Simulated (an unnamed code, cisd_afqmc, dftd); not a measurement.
Reaction: CHO (SMILES [CH]=O, doublet) → CHO+ (parent SMILES [CH]=O, singlet) + e-
Each species at its own B3LYP-D3(BJ)/def2-TZVP minimum (unnamed code).

Wanted: adiabatic ionisation energy (0 K, harmonic B3LYP-D3(BJ) zero-point energies), in eV. UHF or UKS for unpaired electrons; spin-orbit terms are left out. Cores are frozen in correlated methods. Rows without X2C or -DK are non-relativistic. AFQMC is phaseless with a CISD trial state; ± is one standard error, without the phaseless bias. Outlying blocks are dropped, and bars are widened where a walk drifts. Over all cases where full CI ran beside it in this data, AFQMC minus full CI had a median of +0.1 mEh and passed +0.4 mEh in a tenth of the cases. CBS(X,Y): correlation extrapolated as X^-3, Hartree-Fock from the larger set (Q,5: extrapolated as (X+1)exp(-9√X)). A bracket is a step between two methods taken in the basis named. Functionals run without relativity, which enters their misses. Double hybrids freeze cores in their MP2 part. 'core' is core correlation in cc-pwCVTZ, 'X2C' scalar relativity in cc-pVTZ-DK, both at CCSD(T).

Measured: 8.12 eV (CCCBDB table in ASE).

| level | program | adiabatic ionisation energy (eV) | error against that value |
|---|---|---|---|
| HF/aug-cc-pVDZ | unnamed code | 7.84 | -0.28 |
| HF/cc-pVDZ | unnamed code | 7.72 | -0.40 |
| B3LYP-D3(BJ)/def2-TZVPD | unnamed code + dftd3 | 8.48 | 0.36 |
| wB97X-V/def2-TZVPD | unnamed code | 8.30 | 0.18 |
| wB97M-V/def2-TZVPD | unnamed code | 8.20 | 0.08 |
| B2GP-PLYP/def2-TZVPD | unnamed code | 8.19 | 0.07 |
| MP2/cc-pVQZ | unnamed code | 7.94 | -0.18 |
| MP2/CBS(aug-cc-pVTZ,aug-cc-pVQZ) | unnamed code | 7.99 | -0.13 |
| MP2/CBS(cc-pVQZ,cc-pV5Z) | unnamed code | 7.99 | -0.13 |
| CCSD(T)/cc-pVDZ | unnamed code | 7.78 | -0.34 |
| CCSD(T)/cc-pVTZ | unnamed code | 8.04 | -0.08 |
| CCSDT(Q)/cc-pVDZ | unnamed code | 7.78 | -0.34 |
| CCSDT(Q)/cc-pVTZ | unnamed code | 8.05 | -0.07 |
| CCSD(T)/CBS(cc-pVQZ,cc-pV5Z) + [AFQMC/CISD - CCSD(T)]/cc-pVDZ + core + X2C | unnamed code + cisd_afqmc | 8.16 ± 0.02 | 0.04 |
| CCSD(T)/CBS(cc-pVQZ,cc-pV5Z) + [AFQMC/CISD - CCSD(T)]/cc-pVTZ + core + X2C | unnamed code + cisd_afqmc | 8.18 ± 0.02 | 0.06 |
| CCSD(T)/CBS(cc-pVQZ,cc-pV5Z) + [CCSDT(Q) - CCSD(T)]/cc-pVTZ + [CCSDTQ - CCSDT(Q)]/cc-pVDZ + core + X2C | unnamed code | 8.17 | 0.05 |
